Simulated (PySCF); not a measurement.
Species: C4H7F.
Atom-mapped SMILES: `[F:1][CH2:2][CH:3]1[CH2:4][CH2:5]1` (hydrogens: H6, H7 on C2; H8 on C3; H9, H10 on C4; H11, H12 on C5)

The same species was optimised twice, with GFN2-xTB and with PBE0-D3(BJ)/def2-SVP (PySCF), and the same property calculations (PySCF, gas phase) were run on both structures.

```
     coordinate  GFN2-xTB  PBE0-D3(BJ)/def2-SVP  change
      C4–H9 (Å)     1.079                 1.095  +0.016
     C5–H11 (Å)     1.079                 1.094  +0.015
     C5–H12 (Å)     1.079                 1.092  +0.013
     C4–H10 (Å)     1.079                 1.093  +0.014
      C3–H8 (Å)     1.083                 1.095  +0.012
      C2–H6 (Å)     1.095                 1.105  +0.010
      C2–C3 (Å)     1.504                 1.494  -0.010
      C2–H7 (Å)     1.096                 1.104  +0.008
      F1–C2 (Å)     1.378                 1.374  -0.004
      C3–C4 (Å)     1.499                 1.501  +0.002
      C4–C5 (Å)     1.496                 1.498  +0.002
      C3–C5 (Å)     1.500                 1.500   0.000
   H6–C2–H7 (°)     110.0                 108.1    -1.9
   F1–C2–H7 (°)     106.2                 108.1    +1.9
   F1–C2–H6 (°)     106.6                 108.4    +1.8
   C3–C2–H6 (°)     111.5                 110.2    -1.3
   C5–C3–H8 (°)     117.5                 116.5    -1.0
   C4–C3–H8 (°)     117.7                 116.8    -0.9
   C2–C3–H8 (°)     113.2                 114.1    +0.9
   C3–C2–H7 (°)     111.6                 111.0    -0.6
F1–C2–C3–C4 (°)      -156                  -150      +6
```

Rotational constants: A = 13145, B = 3126, C = 2833 MHz (GFN2-xTB) against A = 12857, B = 3188, C = 2869 MHz (PBE0-D3(BJ)/def2-SVP). Point groups within 0.08 Å: C1 and C1.

On the GFN2-xTB structure: lowest singlet, TDDFT (eV) 8.35 [CAM-B3LYP/def2-SVPD]; lowest triplet, Tamm–Dancoff (eV) 8.18 [CAM-B3LYP/def2-SVPD]; isotropic polarisability (au) 47.4 [CAM-B3LYP/def2-SVPD]; HOMO (eV) -9.93 [CAM-B3LYP/def2-SVPD]; LUMO (eV) 1.51 [CAM-B3LYP/def2-SVPD]; dipole (D) 2.04 [CAM-B3LYP/def2-SVPD]; HOMO (eV) -8.46 [PBE0/pcSseg-1]; LUMO (eV) 1.63 [PBE0/pcSseg-1]; dipole (D) 1.90 [PBE0/pcSseg-1]; GIAO shielding of F1 (ppm) 410.2 [PBE0/pcSseg-1]; GIAO shielding of C2 (ppm) 94.9 [PBE0/pcSseg-1]; GIAO shielding of C3 (ppm) 172.3 [PBE0/pcSseg-1]; GIAO shielding of C4/C5 (mean) (ppm) 182.5 [PBE0/pcSseg-1].

Question: What do these properties become on the PBE0-D3(BJ)/def2-SVP structure?

Answer: 
| property | level | on GFN2-xTB | on PBE0-D3(BJ)/def2-SVP | change |
| --- | --- | --- | --- | --- |
| lowest singlet, TDDFT (eV) | CAM-B3LYP/def2-SVPD | 8.35 | 8.31 | -0.04 |
| lowest triplet, Tamm–Dancoff (eV) | CAM-B3LYP/def2-SVPD | 8.18 | 8.12 | -0.06 |
| isotropic polarisability (au) | CAM-B3LYP/def2-SVPD | 47.4 | 47.9 | +0.5 |
| HOMO (eV) | CAM-B3LYP/def2-SVPD | -9.93 | -9.92 | +0.01 |
| LUMO (eV) | CAM-B3LYP/def2-SVPD | 1.51 | 1.50 | -0.01 |
| dipole (D) | CAM-B3LYP/def2-SVPD | 2.04 | 2.00 | -0.04 |
| energy, GFN2-xTB geometry as zero (kcal/mol) | CAM-B3LYP/def2-SVPD | 0.0 | -0.3 | -0.3 |
| HOMO (eV) | PBE0/pcSseg-1 | -8.46 | -8.46 | 0.00 |
| LUMO (eV) | PBE0/pcSseg-1 | 1.63 | 1.55 | -0.08 |
| dipole (D) | PBE0/pcSseg-1 | 1.90 | 1.87 | -0.03 |
| energy, GFN2-xTB geometry as zero (kcal/mol) | PBE0/pcSseg-1 | 0.0 | -0.3 | -0.3 |
| GIAO shielding of F1 (ppm) | PBE0/pcSseg-1 | 410.2 | 408.3 | -1.9 |
| GIAO shielding of C2 (ppm) | PBE0/pcSseg-1 | 94.9 | 95.2 | +0.3 |
| GIAO shielding of C3 (ppm) | PBE0/pcSseg-1 | 172.3 | 171.6 | -0.7 |
| GIAO shielding of C4/C5 (mean) (ppm) | PBE0/pcSseg-1 | 182.5 | 180.0 | -2.5 |

The heavy atoms differ by 0.040 Å rms after alignment. Among all bonds C4–H9 and C5–H11 change most and about equally (+0.015 to +0.016 Å). Changes are differences of the printed values. Neither structure is proved a minimum here.

The values belong to the conformer `[F:1][CH2:2][CH:3]1[CH2:4][CH2:5]1`: F1–C2–C3–C4 -150°.

Wall time of the runs with 12 atoms in the input: PBE0/pcSseg-1 NMR shielding (2 runs), 7.7 to 11 s each; PBE0-D3(BJ)/def2-SVP geometry optimisation, 32 s; TDDFT CAM-B3LYP/def2-SVPD (2 runs), 21 to 96 s each. They ran on one thread of Arm Neoverse V1 (where recorded). This isn't a like-for-like benchmark. Some hosts were shared, so the times are rough.
